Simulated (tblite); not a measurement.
C₄H₈N₂ (charge +1 and doublet state).
SMILES with atom numbers: `[H]/[N:4]=[C:3](/[CH:2]=[CH2:1])[CH2:5][NH2+:6]` (hydrogens: H7, H8 on C1; H9 on C2; H10 on N4; H11, H12 on C5; H13, H14 on N6)

Cartesian coordinates in Å at the GFN2-xTB level; atoms count from 1:
```xyz
14
C4H8N2 angstrom
C      1.8306   -0.7489    0.2618
C      1.3548    0.3235   -0.3607
C      0.0365    0.9107   -0.2076
N     -0.2656    2.0123   -0.6666
C     -1.0500    0.0228    0.5717
N     -1.4448   -1.0798   -0.1627
H      2.8405   -1.0781    0.0783
H      1.2824   -1.3319    0.9860
H      1.9841    0.8775   -1.0467
H     -1.1331    2.5220   -0.6208
H     -1.8994    0.6692    0.7973
H     -0.5282   -0.2624    1.4908
H     -0.7921   -1.8301   -0.3345
H     -2.2163   -1.0073   -0.8083
```

Computed values, GFN2-xTB/tblite, gas phase, harmonic and unscaled. Against measured fundamentals such values can be off by several per cent, at times by over 20. One conformer, not necessarily the lowest. Open shells enter through the occupations alone, without spin polarisation, and single modes of such species can be off by tens of per cent.

Harmonic wavenumbers (cm⁻¹): 68.3, 108.0, 215.6, 292.0, 356.1, 407.6, 449.2, 507.7, 520.0, 673.2, 700.3, 742.9, 836.7, 854.5, 903.0, 947.3, 981.5, 1037.0, 1117.9, 1205.9, 1227.4, 1245.8, 1257.3, 1375.8, 1406.8, 1467.5, 1638.6, 1785.8, 2935.0, 2999.1, 3048.7, 3087.7, 3121.1, 3431.2, 3449.7, 3482.6.

A = 4174, B = 3530, C = 2120 MHz; mass 84.069 u (most abundant isotopes); point group C1, symmetry number 1; spin multiplicity 2.

Q: What is the zero-point energy?

A: ½Σν̃ = 24942 cm⁻¹ = 298.37 kJ/mol.

Q: Entropy at 298.15 K, 1 bar (ideal gas, RRHO, classical rotation)?

A: Translation 164.13, rotation 111.86, vibration 71.27, spin (R ln 2) 5.76: S = 353.0 J/(mol K).

Q: And Cp and H(298.15 K) − H(0)?

A: Cp = 120.70 J/(mol K), of which vibrations give 87.44 (their classical limit is 36 R = 299.3); H(298.15 K) − H(0) = 21.93 kJ/mol without the zero-point energy, 12.01 from vibrations.

Q: Which modes carry the vibrational entropy at 298.15 K?

A: 68.3 cm⁻¹: 17.58; 108.0 cm⁻¹: 13.83; 215.6 cm⁻¹: 8.35; 292.0 cm⁻¹: 6.12; 356.1 cm⁻¹: 4.77; 407.6 cm⁻¹: 3.91 J/(mol K); the other 30 give 16.72 together.

Q: What must be added to the electronic energy to get the Gibbs energy at 298.15 K and 1 bar?

A: ZPE + [H(298.15 K) − H(0)] − T·S = 298.37 + 21.93 − 105.25 = 215.05 kJ/mol.

Q: How do the functions run with temperature in this model?

A: 
```csv
T (K),S (J/(mol K)),Cp (J/(mol K)),H − H(0) (kJ/mol),G − H(0) (kJ/mol),ln q(vib)
150,288.6,72.5,7.63,-35.66,1.46
250,333.2,105.0,16.49,-66.80,2.96
400,392.8,151.0,35.81,-121.33,5.42
600,463.1,195.6,70.79,-207.10,8.83
900,551.1,237.5,136.26,-359.70,13.76
```

q(vib) and H(0) count from the zero-point level.

Q: Blend soft modes into free rotors: weight 1/[1 + (100 cm⁻¹/ν̃)⁴] for the oscillator and the rest for a rotor with moment μB/(μ + B), μ = h/(8π²ν), B = 10⁻⁴⁴ kg m². What vibrational entropy results?

A: 67.09 J/(mol K) in place of 71.27, which changes −T·S at 298.15 K by +1.25 kJ/mol.

Hindered rotation and anharmonicity are outside this model. Other conformers, if any are populated, would add a mixing term that is left out. The structure is chiral; the term R ln 2 for an equal mix with its mirror image is left out.

Time: 0.3 s wall. Hardware: an Arm Neoverse V1 with one thread, no GPU, shared host. The figure is for the frequency step alone.
